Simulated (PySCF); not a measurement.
Species: C4H4NO (charge -1).
Cartesian coordinates in Å at the PBE0-D3(BJ)/def2-SVP level; atoms count from 1:
```
atom  x, y, z in Å
N1    -2.4902    1.6394   -0.5890
C2    -1.7475    0.7782   -0.3504
C3    -0.8211   -0.3031   -0.0112
C4     0.4919    0.1344    0.5642
C5     1.6509   -0.2670   -0.0860
O6     1.7672   -0.9699   -1.1171
H7    -1.4034   -1.0178    0.6136
H8    -0.5491   -0.8406   -0.9410
H9     0.5278    0.7502    1.4668
H10    2.5935    0.1023    0.4248
```

Computed at PBE0/pcSseg-1 (PySCF, non-relativistic), with Q(14N) = 0.02044 b, Q(17O) = −0.0256 b: N1, 14N (I = 1): χzz = -3.941 MHz, η = 0.041; O6, 17O (I = 5/2): χzz = 7.728 MHz, η = 0.710.

(1) Find the zero-field quadrupole resonance frequencies of 14N at N1.

(2) Find the zero-field quadrupole resonance frequencies of 17O at O6.

Answers

(1) From ν± = (3/4)|χ|(1 ± η/3) and ν0 = |χ|η/2: ν+ 2.996 MHz, ν− 2.916 MHz, ν0 0.080 MHz (nitrile nitrogen).

(2) From the eigenvalues of H = χ/[4I(2I − 1)] × [3Iz² − I(I + 1) + η(Ix² − Iy²)], steps between neighbouring levels, labelled as for η = 0: ±1/2↔±3/2 1.672 MHz, ±3/2↔±5/2 2.145 MHz (enolate oxygen).

In a crystal, neighbours and librations shift these lines. One conformer (not necessarily the lowest) at the PBE0-D3(BJ)/def2-SVP geometry, without solvent, vibrations or thermal averaging. The pcSseg-1 basis has no diffuse functions, a weakness for an anion. A larger basis could move these couplings by a tenth or more.

Run time: the PBE0/pcSseg-1 NMR shielding run behind this (10 atoms in its input) needed 7.1 s on one thread (processor not recorded).
